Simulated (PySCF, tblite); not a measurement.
# CH2S: protonation, part 3 of 3

tblite 0.8.0 and PySCF 2.14.0. Atoms count from 0. The steps go on from the part before.

### 18 Single point (CH₃S+, C=[SH+]): wavefunction

Geometry: PBE0-D3(BJ)/def2-SVP.

Job settings and geometry (Å):

```
{"job": {"kind": "sp", "xc": "CCSD(T)", "basis": "ma-def2-TZVP", "grid": 2}, "charge": 1, "multiplicity": 1}
C     -0.098152     0.030523    -0.311712
S      1.355573    -0.043383    -1.019615
H     -0.565130     1.022323    -0.223110
H     -0.630481    -0.847664     0.078796
H      1.571008    -1.387655    -0.932528
```

Level: wavefunction single point, frozen core, gas phase.

What it wrote:

```text
final grid: 39072 points
cycle   1  E = -436.7792080871  dE =  4.975e-01  |g| = 4.633e-01  |ddm| = 1.463e+00
cycle   2  E = -436.8441849446  dE = -6.498e-02  |g| = 2.522e-01  |ddm| = 4.505e-01
cycle   3  E = -436.8595249120  dE = -1.534e-02  |g| = 5.086e-02  |ddm| = 1.750e-01
cycle   4  E = -436.8605317421  dE = -1.007e-03  |g| = 1.665e-02  |ddm| = 5.917e-02
cycle   5  E = -436.8606401088  dE = -1.084e-04  |g| = 4.116e-03  |ddm| = 1.657e-02
cycle   6  E = -436.8606519722  dE = -1.186e-05  |g| = 1.300e-03  |ddm| = 6.209e-03
cycle   7  E = -436.8606534708  dE = -1.499e-06  |g| = 4.811e-04  |ddm| = 2.509e-03
cycle   8  E = -436.8606537357  dE = -2.650e-07  |g| = 1.781e-04  |ddm| = 1.113e-03
cycle   9  E = -436.8606537727  dE = -3.691e-08  |g| = 4.544e-05  |ddm| = 4.721e-04
cycle  10  E = -436.8606537744  dE = -1.752e-09  |g| = 6.965e-06  |ddm| = 1.141e-04
converged SCF energy = -436.8606537744
E(HF, exact integrals) = -436.8606992704
E(MP2) = -437.1738619769
E(CCSD) = -437.2069074234
E(CCSD(T)) = -437.2233713653
T1 diagnostic = 0.0222
```

Wall time 10 s (1 thread of Intel Xeon Platinum 8259CL at 2.50GHz, shared host); peak memory 0.64 GiB.

### 19 Protonation: CCSD(T)/ma-def2-TZVP

This step combines the energies above: geometries from PBE0-D3(BJ)/def2-SVP, zero-point and thermal terms from PBE0-D3(BJ)/def2-SVP.

Job settings and geometry (Å):

```
{"job": {"kind": "pa", "geom": {"xc": "PBE0", "basis": "def2-SVP", "d3": "d3bj", "grid": 1}, "hess": 1, "level": {"xc": "CCSD(T)", "basis": "ma-def2-TZVP"}}, "charge": 0, "multiplicity": 1}
C     -0.097219     0.016404    -0.205308
S      1.453174    -0.194839    -0.568779
H     -0.678502     0.877443    -0.572356
H     -0.656682    -0.689141     0.429688
```

Output (the driver's rows laid out field by field):

```text
protonation site by site, CCSD(T)/ma-def2-TZVP // PBE0-D3(BJ)/def2-SVP

row 1
  formula                 CH3S
  charge                  1
  multiplicity            1
  smiles                  C=[SH+]
  kept                    yes
  pieces                  1
  point_group             Cs
  atom                    1
  element                 S
  electronic              786.82
  enthalpy                765.58
  free_energy             736.3
  share_gas               1.0
```

Run time: 18 s. Hardware: 1 thread of Intel Xeon Platinum 8259CL at 2.50GHz, shared host; peak memory 0.64 GiB.

Energy given off on adding a proton (kJ/mol, gas phase, 298 K for the thermal columns):

```tsv
site	product	electronic	enthalpy	free energy
S1	C=[SH+]	786.8	765.6	736.3
```

### 20 Single point (CH2S): wavefunction

Geometry: PBE0-D3(BJ)/def2-SVP.

Job settings and geometry (Å):

```
{"job": {"kind": "sp", "xc": "MP2", "basis": "ma-def2-TZVP", "grid": 2}, "charge": 0, "multiplicity": 1}
C     -0.097219     0.016404    -0.205308
S      1.453174    -0.194839    -0.568779
H     -0.678502     0.877443    -0.572356
H     -0.656682    -0.689141     0.429688
```

With the program's defaults for keys left out, this is: wavefunction single point, frozen core, gas phase.

What it wrote:

```text
final grid: 33704 points
cycle   1  E = -436.4890572036  dE =  1.298e-01  |g| = 4.166e-01  |ddm| = 1.389e+00
cycle   2  E = -436.5226501282  dE = -3.359e-02  |g| = 3.384e-01  |ddm| = 5.513e-01
cycle   3  E = -436.5509961853  dE = -2.835e-02  |g| = 3.601e-02  |ddm| = 2.427e-01
cycle   4  E = -436.5518247617  dE = -8.286e-04  |g| = 9.862e-03  |ddm| = 6.998e-02
cycle   5  E = -436.5519078032  dE = -8.304e-05  |g| = 4.024e-03  |ddm| = 2.455e-02
cycle   6  E = -436.5519258568  dE = -1.805e-05  |g| = 1.781e-03  |ddm| = 1.376e-02
cycle   7  E = -436.5519285665  dE = -2.710e-06  |g| = 4.941e-04  |ddm| = 5.037e-03
cycle   8  E = -436.5519288235  dE = -2.570e-07  |g| = 1.712e-04  |ddm| = 1.213e-03
cycle   9  E = -436.5519288538  dE = -3.037e-08  |g| = 2.838e-05  |ddm| = 5.386e-04
cycle  10  E = -436.5519288546  dE = -7.713e-10  |g| = 4.178e-06  |ddm| = 1.004e-04
converged SCF energy = -436.5519288546
E(HF, exact integrals) = -436.5519693004
E(MP2) = -436.8789970486
```

Wall time 1.1 s (1 thread of Intel Xeon Platinum 8259CL at 2.50GHz, shared host).

### 21 Single point (CH3S+, C=[SH+]): wavefunction

Geometry: PBE0-D3(BJ)/def2-SVP.

Job settings and geometry (Å):

```
{"job": {"kind": "sp", "xc": "MP2", "basis": "ma-def2-TZVP", "grid": 2}, "charge": 1, "multiplicity": 1}
C     -0.098152     0.030523    -0.311712
S      1.355573    -0.043383    -1.019615
H     -0.565130     1.022323    -0.223110
H     -0.630481    -0.847664     0.078796
H      1.571008    -1.387655    -0.932528
```

With the program's defaults for keys left out, this is: wavefunction single point, frozen core, gas phase.

What it wrote:

```text
final grid: 39072 points
cycle   1  E = -436.7792080871  dE =  4.975e-01  |g| = 4.633e-01  |ddm| = 1.463e+00
cycle   2  E = -436.8441849446  dE = -6.498e-02  |g| = 2.522e-01  |ddm| = 4.505e-01
cycle   3  E = -436.8595249120  dE = -1.534e-02  |g| = 5.086e-02  |ddm| = 1.750e-01
cycle   4  E = -436.8605317421  dE = -1.007e-03  |g| = 1.665e-02  |ddm| = 5.917e-02
cycle   5  E = -436.8606401088  dE = -1.084e-04  |g| = 4.116e-03  |ddm| = 1.657e-02
cycle   6  E = -436.8606519722  dE = -1.186e-05  |g| = 1.300e-03  |ddm| = 6.209e-03
cycle   7  E = -436.8606534708  dE = -1.499e-06  |g| = 4.811e-04  |ddm| = 2.509e-03
cycle   8  E = -436.8606537357  dE = -2.650e-07  |g| = 1.781e-04  |ddm| = 1.113e-03
cycle   9  E = -436.8606537727  dE = -3.691e-08  |g| = 4.544e-05  |ddm| = 4.721e-04
cycle  10  E = -436.8606537744  dE = -1.752e-09  |g| = 6.965e-06  |ddm| = 1.141e-04
converged SCF energy = -436.8606537744
E(HF, exact integrals) = -436.8606992704
E(MP2) = -437.1738620402
```

Wall time 1.4 s (1 thread of Intel Xeon Platinum 8259CL at 2.50GHz, shared host).

### 22 Protonation: MP2/ma-def2-TZVP

This step combines the energies above: geometries from PBE0-D3(BJ)/def2-SVP, zero-point and thermal terms from PBE0-D3(BJ)/def2-SVP.

Job settings and geometry (Å):

```
{"job": {"kind": "pa", "geom": {"xc": "PBE0", "basis": "def2-SVP", "d3": "d3bj", "grid": 1}, "hess": 1, "level": {"xc": "MP2", "basis": "ma-def2-TZVP"}}, "charge": 0, "multiplicity": 1}
C     -0.097219     0.016404    -0.205308
S      1.453174    -0.194839    -0.568779
H     -0.678502     0.877443    -0.572356
H     -0.656682    -0.689141     0.429688
```

Output (the driver's rows laid out field by field):

```text
protonation site by site, MP2/ma-def2-TZVP // PBE0-D3(BJ)/def2-SVP

row 1
  formula                 CH3S
  charge                  1
  multiplicity            1
  smiles                  C=[SH+]
  kept                    yes
  pieces                  1
  point_group             Cs
  atom                    1
  element                 S
  electronic              774.17
  enthalpy                752.92
  free_energy             723.65
  share_gas               1.0
```

Wall time 2.7 s (1 thread of Intel Xeon Platinum 8259CL at 2.50GHz, shared host).

Energy given off on adding a proton (kJ/mol, gas phase, 298 K for the thermal columns):

```tsv
site	product	electronic	enthalpy	free energy
S1	C=[SH+]	774.2	752.9	723.6
```

### 23 Single point (CH₂S): HF/ma-def2-TZVP

Geometry: PBE0-D3(BJ)/def2-SVP.

Job settings and geometry (Å):

```
{"job": {"kind": "sp", "xc": "HF", "basis": "ma-def2-TZVP", "grid": 2}, "charge": 0, "multiplicity": 1}
C     -0.097219     0.016404    -0.205308
S      1.453174    -0.194839    -0.568779
H     -0.678502     0.877443    -0.572356
H     -0.656682    -0.689141     0.429688
```

What it wrote:

```text
final grid: 33704 points
cycle   1  E = -436.4890572036  dE =  1.298e-01  |g| = 4.166e-01  |ddm| = 1.389e+00
cycle   2  E = -436.5226501282  dE = -3.359e-02  |g| = 3.384e-01  |ddm| = 5.513e-01
cycle   3  E = -436.5509961853  dE = -2.835e-02  |g| = 3.601e-02  |ddm| = 2.427e-01
cycle   4  E = -436.5518247617  dE = -8.286e-04  |g| = 9.862e-03  |ddm| = 6.998e-02
cycle   5  E = -436.5519078032  dE = -8.304e-05  |g| = 4.024e-03  |ddm| = 2.455e-02
cycle   6  E = -436.5519258568  dE = -1.805e-05  |g| = 1.781e-03  |ddm| = 1.376e-02
cycle   7  E = -436.5519285665  dE = -2.710e-06  |g| = 4.941e-04  |ddm| = 5.037e-03
cycle   8  E = -436.5519288235  dE = -2.570e-07  |g| = 1.712e-04  |ddm| = 1.213e-03
cycle   9  E = -436.5519288538  dE = -3.037e-08  |g| = 2.838e-05  |ddm| = 5.386e-04
cycle  10  E = -436.5519288546  dE = -7.713e-10  |g| = 4.178e-06  |ddm| = 1.004e-04
converged SCF energy = -436.5519288546
```

Wall time 0.31 s (1 thread of Intel Xeon Platinum 8259CL at 2.50GHz, shared host).

### 24 Single point (CH₃S+, C=[SH+]): HF/ma-def2-TZVP

Geometry: PBE0-D3(BJ)/def2-SVP.

Job settings and geometry (Å):

```
{"job": {"kind": "sp", "xc": "HF", "basis": "ma-def2-TZVP", "grid": 2}, "charge": 1, "multiplicity": 1}
C     -0.098152     0.030523    -0.311712
S      1.355573    -0.043383    -1.019615
H     -0.565130     1.022323    -0.223110
H     -0.630481    -0.847664     0.078796
H      1.571008    -1.387655    -0.932528
```

What it wrote:

```text
final grid: 39072 points
cycle   1  E = -436.7792080871  dE =  4.975e-01  |g| = 4.633e-01  |ddm| = 1.463e+00
cycle   2  E = -436.8441849446  dE = -6.498e-02  |g| = 2.522e-01  |ddm| = 4.505e-01
cycle   3  E = -436.8595249120  dE = -1.534e-02  |g| = 5.086e-02  |ddm| = 1.750e-01
cycle   4  E = -436.8605317421  dE = -1.007e-03  |g| = 1.665e-02  |ddm| = 5.917e-02
cycle   5  E = -436.8606401088  dE = -1.084e-04  |g| = 4.116e-03  |ddm| = 1.657e-02
cycle   6  E = -436.8606519722  dE = -1.186e-05  |g| = 1.300e-03  |ddm| = 6.209e-03
cycle   7  E = -436.8606534708  dE = -1.499e-06  |g| = 4.811e-04  |ddm| = 2.509e-03
cycle   8  E = -436.8606537357  dE = -2.650e-07  |g| = 1.781e-04  |ddm| = 1.113e-03
cycle   9  E = -436.8606537727  dE = -3.691e-08  |g| = 4.544e-05  |ddm| = 4.721e-04
cycle  10  E = -436.8606537744  dE = -1.752e-09  |g| = 6.965e-06  |ddm| = 1.141e-04
converged SCF energy = -436.8606537744
```

Run time: 0.39 s. Hardware: 1 thread of Intel Xeon Platinum 8259CL at 2.50GHz, shared host.

### 25 Protonation: HF/ma-def2-TZVP

This step combines the energies above: geometries from PBE0-D3(BJ)/def2-SVP, zero-point and thermal terms from PBE0-D3(BJ)/def2-SVP.

Job settings and geometry (Å):

```
{"job": {"kind": "pa", "geom": {"xc": "PBE0", "basis": "def2-SVP", "d3": "d3bj", "grid": 1}, "hess": 1, "level": {"xc": "HF", "basis": "ma-def2-TZVP"}}, "charge": 0, "multiplicity": 1}
C     -0.097219     0.016404    -0.205308
S      1.453174    -0.194839    -0.568779
H     -0.678502     0.877443    -0.572356
H     -0.656682    -0.689141     0.429688
```

Output (the driver's rows laid out field by field):

```text
protonation site by site, HF/ma-def2-TZVP // PBE0-D3(BJ)/def2-SVP

row 1
  formula                 CH3S
  charge                  1
  multiplicity            1
  smiles                  C=[SH+]
  kept                    yes
  pieces                  1
  point_group             Cs
  atom                    1
  element                 S
  electronic              810.56
  enthalpy                789.31
  free_energy             760.04
  share_gas               1.0
```

Run time: 0.81 s. Hardware: 1 thread of Intel Xeon Platinum 8259CL at 2.50GHz, shared host.

Energy given off on adding a proton (kJ/mol, gas phase, 298 K for the thermal columns):

```tsv
site	product	electronic	enthalpy	free energy
S1	C=[SH+]	810.6	789.3	760.0
```

### 26 Results

This closing draws on all 3 parts.

| quantity | value |
| --- | --- |
| strongest single infrared mode (GFN2-xTB) | 890 cm⁻¹, 11 km/mol |
| zero-point energy (GFN2-xTB) | 14.9 kcal/mol |
| point group | C2v |
| rotational constants (main isotopes) | 289.96, 17.75, 16.72 GHz |
| surface potential, least and greatest | -0.92 V and 1.29 V |
| proton affinity (−ΔH), S1 (wB97X-D3(BJ)/def2-TZVP) | 782.3 kJ/mol |
| proton affinity (−ΔH), S1 (CCSD(T)/ma-def2-TZVP) | 765.6 kJ/mol |
| proton affinity (−ΔH), S1 (MP2/ma-def2-TZVP) | 752.9 kJ/mol |
| proton affinity (−ΔH), S1 (HF/ma-def2-TZVP) | 789.3 kJ/mol |

What this shows: No mode is imaginary among the 6: a minimum at this level. The strongest single mode, at 890 cm⁻¹, moves mainly H2 and H3. Unscaled tight-binding wavenumbers are off by several per cent, some by more. Its intensities can rank the bands wrongly. Relaxing lowered the energy by 0.014 eV in 2 steps; the close pair that moved most is C0–H2, from 1.082 to 1.102 Å (PBE0/def2-SVP). At wB97X/def2-TZVP, counted by nearest atom on the grid, the HOMO lies on S1 84 %; H2, H3 about 6 % each, the LUMO on S1 47 %; C0 36 %. The proton affinity (−ΔH) at S1 is 782.3 kJ/mol at wB97X-D3(BJ)/def2-TZVP; zero-point and thermal terms move it by -21.2 kJ/mol from the electronic value.
